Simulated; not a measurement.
in.yaml

```yaml
crystal:
  periodic: [false, false, false]
  atoms:
    - {symbol: Ge, position_ang: [0.000000, 0.000000, 0.620801]}
    - {symbol: B, position_ang: [0.000000, 0.000000, -3.661199]}
    - {symbol: H, position_ang: [0.000000, 1.255258, 1.505448]}
    - {symbol: H, position_ang: [0.000000, -1.255258, 1.505448]}
    - {symbol: H, position_ang: [0.000000, 1.042369, -4.240608]}
    - {symbol: H, position_ang: [0.000000, -1.042369, -4.240608]}
basis:
  gaussian: {orbitals: cc-pVDZ}
correlation: {method: fic_mrcisd_q, electrons: valence, active_space: {window: {electrons: 3, orbitals: 3}}}
magnetization: {spin_polarized: true, initial_magnetization: 1}
```

```sh
$ dft run in.yaml --threads 1 --pin off --events-out ev --progress --plain --max-ram 2393MiB
```

Problem. What does the program do with this input?

Solution. Refused. The input was made wrong on purpose (active space on unrestricted orbitals), so the run isn't a sound calculation of what was asked.
```
Error: invalid value for `correlation.active_space`: it starts from restricted Hartree–Fock orbitals; set hamiltonian.xc: hf without magnetization.spin_polarized
```

The calculation behind this (6 atoms in its input) lasted 0.03 s of wall time on one thread of Arm Neoverse V1. The host was shared with other jobs. The program was a development build.
